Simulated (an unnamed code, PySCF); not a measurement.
Gas-phase reaction (SMILES): CC(C)CN + 3 C (CH4) -> 3 CC (C2H6) + CN (CH5N); bond separation energy.

Each molecule is optimised on its own at B3LYP-D3(BJ)/def2-TZVP (unnamed code), one conformer each, not searched for the lowest. Cores are frozen in the correlated levels unless marked. Spin-orbit coupling is left out. No relativistic terms. Basis-set limits of correlation are two-point, X^-3; Hartree-Fock from the larger set. [CCSD(T)-MP2]/basis is that difference in the basis named. Thermal terms are rigid-rotor harmonic-oscillator values from B3LYP-D3(BJ) frequencies (unnamed code or PySCF) at 298.15 K and 1 atm. 1 Eh = 627.5095 kcal/mol.

```tsv
species	E, RI-MP2/CBS(cc-pVTZ,cc-pVQZ)+[CCSD(T)-MP2]/cc-pVTZ (unnamed code) (Eh)	E, PBE0-D4/def2-TZVPD (unnamed code + dftd4) (Eh)	H - E (Eh)
CC(C)CN	-213.53641	-213.62638	0.15678
C (CH4)	-40.46125	-40.47492	0.04840
CC (C2H6)	-79.71807	-79.75255	0.07887
CN (CH5N)	-95.75026	-95.78053	0.06816
```

Q: Work out ΔE and ΔH at 298.15 K at the first level, then ΔH at the second.

A: 
1. ΔE = [3×(-79.71807) + (-95.75026)] - [(-213.53641) + 3×(-40.46125)] = 0.01569 Eh = 9.8 kcal/mol at RI-MP2/CBS(cc-pVTZ,cc-pVQZ)+[CCSD(T)-MP2]/cc-pVTZ.
2. The terms H - E add up to 0.00279 Eh, so ΔH = (0.01569 + (0.00279))×627.5095 = 11.6 kcal/mol.
3. At PBE0-D4/def2-TZVPD the same steps give ΔE = 8.1 and ΔH = 9.9 kcal/mol, a shift of -1.7 from the first level.
4. Tabulated enthalpies of formation (CC(C)CN -23.6 kcal/mol, CRC Handbook; C (CH4) -17.8 kcal/mol, ATcT 1.112; CC (C2H6) -20.0 kcal/mol, ATcT 1.112; CN (CH5N) -5.0 kcal/mol, ATcT 1.112) give ΔH = 12.0, so the errors are -0.4 and -2.1 kcal/mol; the tables hold anharmonic motion, scalar relativity, and any other conformers, which both levels lack, and core correlation, which the frozen-core level lacks. G2/97 and CRC values are older and not checked against later work.
